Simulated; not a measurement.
# Si (I4₁/amd, No. 141, 2 atoms in the cell; start mp-92; another form than the element's usual one): properties by level of theory

```
level (code)           lattice parameter a (Å)  lattice parameter c (Å)
---------------------  -----------------------  -----------------------
LDA                             4.759                    2.618
PBE                             4.810                    2.657
r²SCAN                          4.774                    2.681
r²SCAN-D4                       4.775                    2.643
r²SCAN+rVV10                    4.772                    2.673
```

Caveats: the relaxation could not lower the start's symmetry, so the cell can be a saddle point above a distorted one (LDA, PBE, r²SCAN, r²SCAN-D4, r²SCAN+rVV10). The program's density-functional and Hartree–Fock values are scalar-relativistic unless marked +SOC, with PAW data made under PBE.

Computed values are for the static lattice.

A start named mp-… is a Materials Project structure, which need not be a measured phase.

The program is a code for electronic structure.
